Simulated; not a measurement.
Born–Oppenheimer molecular dynamics of ClH$_{4}$NSi (7 atoms, charge 0, multiplicity 1). It goes on from the last frame of an earlier run, with new velocities.

Computed with an electronic-structure code, RKS B3LYP/def2-SVP.

* ensemble: NVE (velocity Verlet)
* time step: 0.5 fs
* steps asked: 250
* starting velocities drawn for: 2000 K
* masses: H 2.014 u
* seed: 814500

Frames 1 fs apart, positions in Å, forces in eV/Å.

Velocities at 95 fs (Å/ps):

```
Si -8.65 0.90 0.07
N 12.03 7.60 -4.05
H 2.09 -17.75 18.58
H -4.62 -2.83 26.39
H -7.60 -14.22 41.17
Cl 1.07 -0.50 -1.05
H 28.20 -21.79 -40.53
```

```xyz
7
Properties=species:S:1:pos:R:3:forces:R:3 time_fs=95 energy_less_start_eV=0.366 T=1434
Si -0.406 0.149 0.603 1.08 -0.06 2.56
N 0.652 0.857 2.038 -1.61 -0.65 -2.14
H 0.279 1.258 2.914 -0.33 -0.37 -0.57
H 1.100 1.633 1.548 0.45 0.16 0.26
H 0.700 -0.325 -0.324 -0.64 0.03 0.30
Cl -1.429 1.648 -0.536 0.14 -0.73 0.59
H -1.315 -1.058 1.236 0.91 1.62 -1.00
7
Properties=species:S:1:pos:R:3:forces:R:3 time_fs=96 energy_less_start_eV=0.365 T=1436
Si -0.414 0.150 0.604 1.28 0.06 2.62
N 0.663 0.864 2.034 -2.54 -1.57 -1.01
H 0.281 1.239 2.931 -0.10 -0.50 -1.00
H 1.097 1.631 1.575 0.98 1.15 -0.38
H 0.691 -0.339 -0.282 -0.42 0.00 -0.01
Cl -1.428 1.648 -0.537 0.12 -0.72 0.57
H -1.285 -1.076 1.194 0.69 1.58 -0.79
7
Properties=species:S:1:pos:R:3:forces:R:3 time_fs=97 energy_less_start_eV=0.390 T=1398
Si -0.422 0.151 0.605 1.50 0.28 2.63
N 0.673 0.870 2.028 -3.28 -2.39 -0.15
H 0.282 1.218 2.943 0.07 -0.54 -1.28
H 1.098 1.635 1.600 1.37 1.97 -0.86
H 0.680 -0.353 -0.240 -0.16 -0.04 -0.34
Cl -1.427 1.647 -0.537 0.09 -0.71 0.55
H -1.251 -1.087 1.147 0.41 1.43 -0.54
7
Properties=species:S:1:pos:R:3:forces:R:3 time_fs=98 energy_less_start_eV=0.406 T=1375
Si -0.430 0.152 0.608 1.73 0.63 2.57
N 0.681 0.875 2.023 -3.57 -2.69 0.18
H 0.283 1.194 2.949 0.17 -0.51 -1.39
H 1.106 1.648 1.621 1.42 2.18 -0.98
H 0.668 -0.368 -0.200 0.12 -0.09 -0.66
Cl -1.426 1.646 -0.538 0.06 -0.70 0.53
H -1.216 -1.090 1.098 0.07 1.18 -0.25
7
Properties=species:S:1:pos:R:3:forces:R:3 time_fs=99 energy_less_start_eV=0.402 T=1379
Si -0.437 0.153 0.611 2.02 1.08 2.43
N 0.686 0.877 2.018 -3.34 -2.28 -0.05
H 0.285 1.168 2.949 0.17 -0.40 -1.30
H 1.120 1.671 1.637 1.05 1.62 -0.72
H 0.657 -0.383 -0.164 0.40 -0.13 -0.95
Cl -1.425 1.645 -0.539 0.04 -0.68 0.52
H -1.180 -1.088 1.048 -0.34 0.79 0.07
7
Properties=species:S:1:pos:R:3:forces:R:3 time_fs=100 energy_less_start_eV=0.418 T=1353
Si -0.443 0.155 0.615 2.38 1.61 2.21
N 0.688 0.879 2.012 -2.73 -1.43 -0.64
H 0.288 1.140 2.942 0.09 -0.24 -1.00
H 1.140 1.701 1.650 0.41 0.58 -0.28
H 0.647 -0.398 -0.131 0.62 -0.15 -1.18
Cl -1.424 1.643 -0.539 0.01 -0.67 0.50
H -1.146 -1.083 0.998 -0.79 0.30 0.39
7
Properties=species:S:1:pos:R:3:forces:R:3 time_fs=101 energy_less_start_eV=0.492 T=1240
Si -0.448 0.157 0.620 2.80 2.15 1.92
N 0.689 0.879 2.006 -1.99 -0.52 -1.34
H 0.291 1.111 2.930 -0.06 -0.06 -0.54
H 1.161 1.735 1.661 -0.27 -0.54 0.12
H 0.641 -0.414 -0.105 0.76 -0.12 -1.33
Cl -1.423 1.642 -0.539 -0.01 -0.65 0.48
H -1.116 -1.075 0.949 -1.24 -0.26 0.69
7
Properties=species:S:1:pos:R:3:forces:R:3 time_fs=102 energy_less_start_eV=0.614 T=1051
Si -0.453 0.160 0.625 3.24 2.59 1.58
N 0.689 0.879 1.999 -1.32 0.18 -1.98
H 0.294 1.082 2.917 -0.24 0.12 0.01
H 1.181 1.766 1.673 -0.82 -1.43 0.37
H 0.638 -0.431 -0.084 0.78 -0.05 -1.39
Cl -1.421 1.640 -0.539 -0.02 -0.62 0.47
H -1.091 -1.069 0.904 -1.62 -0.78 0.93
7
Properties=species:S:1:pos:R:3:forces:R:3 time_fs=103 energy_less_start_eV=0.739 T=859
Si -0.456 0.164 0.631 3.65 2.80 1.23
N 0.687 0.879 1.991 -0.82 0.63 -2.40
H 0.296 1.053 2.902 -0.40 0.25 0.52
H 1.198 1.790 1.687 -1.20 -2.02 0.47
H 0.639 -0.448 -0.071 0.70 0.07 -1.37
Cl -1.420 1.638 -0.539 -0.04 -0.59 0.46
H -1.074 -1.067 0.864 -1.88 -1.15 1.09
7
Properties=species:S:1:pos:R:3:forces:R:3 time_fs=104 energy_less_start_eV=0.814 T=744
Si -0.458 0.168 0.638 3.94 2.70 0.88
N 0.685 0.879 1.981 -0.55 0.86 -2.50
H 0.296 1.025 2.891 -0.49 0.32 0.85
H 1.208 1.804 1.703 -1.41 -2.30 0.44
H 0.643 -0.464 -0.064 0.53 0.22 -1.27
Cl -1.419 1.636 -0.539 -0.05 -0.55 0.44
H -1.067 -1.070 0.829 -1.97 -1.24 1.16
7
Properties=species:S:1:pos:R:3:forces:R:3 time_fs=105 energy_less_start_eV=0.813 T=746
Si -0.459 0.174 0.644 4.10 2.26 0.52
N 0.683 0.880 1.970 -0.56 0.88 -2.18
H 0.294 0.999 2.884 -0.44 0.31 0.87
H 1.212 1.808 1.721 -1.43 -2.29 0.31
H 0.650 -0.480 -0.062 0.30 0.39 -1.13
Cl -1.418 1.634 -0.539 -0.07 -0.51 0.43
H -1.068 -1.079 0.799 -1.89 -1.05 1.18
7
Properties=species:S:1:pos:R:3:forces:R:3 time_fs=106 energy_less_start_eV=0.750 T=842
Si -0.458 0.180 0.651 4.10 1.58 0.14
N 0.680 0.882 1.957 -0.85 0.67 -1.48
H 0.289 0.974 2.880 -0.28 0.26 0.60
H 1.209 1.800 1.741 -1.27 -1.97 0.11
H 0.658 -0.494 -0.067 0.04 0.55 -0.96
Cl -1.417 1.632 -0.538 -0.08 -0.46 0.42
H -1.079 -1.093 0.775 -1.66 -0.63 1.17
```

Of the whole run (125 fs, mean temperature of the second half 1401 K): The conserved energy stayed within 0.34 meV per atom of its start (net change 0.037 meV per atom), so the integration is sound. A run of 0.12 ps of so small a system gives no equilibrium averages.

The run took 8.4 min on 1 thread of Arm Neoverse V1 (shared host), peak memory 0.12 GiB.
